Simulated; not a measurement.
CH7PSi (`C[SiH2]P`). Total charge 0; spin multiplicity 1.

Z-matrix (Å, degrees):
```
C
Si 1 1.871
H 1 1.092 2 110.8
H 1 1.093 2 110.6 3 119.8
H 1 1.092 2 110.8 3 -120.1
P 2 2.258 1 109.3 3 62.8
H 2 1.489 1 110.5 3 179.8
H 2 1.489 1 110.2 3 -61.1
H 6 1.421 2 93.9 1 -75.8
H 6 1.421 2 94.0 1 -169.5
```

Q: List the harmonic frequencies (cm⁻¹, unscaled) at PBE0-D4/def2-TZVP. (Best estimate.)

A: Computed: 132, 159, 172, 440, 447, 550, 605, 699, 733, 793, 883, 887, 947, 1089, 1277, 1450, 1451, 2204, 2210, 2403, 2414, 3052, 3137, 3141.

Q: Is this a minimum?

A: Yes, all 24 modes are real.

Q: Give the ideal-gas thermochemistry at 298.15 K and 1 bar (rigid rotor, harmonic oscillator; point group C1, symmetry number 1).

A: Zero-point energy 187.1 kJ/mol; H(298) − E = 205.6 kJ/mol; entropy 318.4 J/(mol·K), of which translation 163.2, rotation 105.6, vibration 49.6; G(298) − E = 110.7 kJ/mol.

Q: And at 400, 500, 600, 800 and 1000 K?

A: 
```json
{"T (K)": "400", "H − E (kJ/mol)": "216.5", "S (J/mol/K)": "349.4", "G − E (kJ/mol)": "76.7"}
{"T (K)": "500", "H − E (kJ/mol)": "228.8", "S (J/mol/K)": "377.0", "G − E (kJ/mol)": "40.3"}
{"T (K)": "600", "H − E (kJ/mol)": "242.6", "S (J/mol/K)": "402.0", "G − E (kJ/mol)": "1.4"}
{"T (K)": "800", "H − E (kJ/mol)": "273.5", "S (J/mol/K)": "446.4", "G − E (kJ/mol)": "-83.6"}
{"T (K)": "1000", "H − E (kJ/mol)": "307.9", "S (J/mol/K)": "484.7", "G − E (kJ/mol)": "-176.8"}
```

Q: Rotational constants (cm⁻¹)?

A: 0.4665, 0.1139, 0.09837.

Wall-clock times of runs on this molecule (10 atoms): PBE0-D4/def2-TZVP relaxation, 21 s; PBE0-D4/def2-TZVP vibrational analysis, 1.9 min. They ran on 2 threads of Arm Neoverse V1. The hosts were shared, so the times are rough. The program was a development build.
